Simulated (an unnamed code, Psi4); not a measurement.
**Worked example: C2H3ClF2 + C2HF3 → CClF3 + C3H4F2**

Species: C2H3ClF2 (1-chloro-1,1-difluoroethane) `CC(F)(F)Cl`, singlet; C2HF3 (trifluoroethylene) `FC=C(F)F`, singlet; CClF3 `FC(F)(F)Cl`, singlet; C3H4F2 `C/C(F)=C/F`, singlet. The partners trade CH3 for F; both sit on C, so the bond types are kept.

Shapes, held fixed at every level: PBE0-D4/def2-TZVP. Programs: the unnamed code. Electronic energies: no zero-point or thermal term.

At CCSD(T)/CBS estimate; 1 Eh = 2625.50 kJ/mol:

```
 species  energy (Eh)
C2H3ClF2  -737.275902
   C2HF3  -376.018607
   CClF3  -797.197930
  C3H4F2  -316.108066
```

Problem. Work out ΔE of the reaction at this level.

Solution. 
1. Products less reactants: (-797.197930) + (-316.108066) − [(-737.275902) + (-376.018607)] = -0.011487 Eh = -30.2 kJ/mol.

Other levels give -32.7 (MP2/def2-TZVPP) to -30.0 kJ/mol (wB97M-V/def2-TZVPP). No measured value is set beside it here. The CBS estimate extrapolates MP2 from def2-TZVPP and def2-QZVPP and adds CCSD(T) − MP2 in the triple-zeta set, cores frozen.

Run times: 20 of the runs behind this (inputs of 5 to 9 atoms) took 1.3 s to 5.1 min of wall time each (median 5.5 s), on 1 to 4 threads of AMD EPYC 9R45 (Zen 5) or Intel Xeon Platinum 8175M (where recorded). Some hosts were shared, so the times are rough. The unnamed code was a development build.
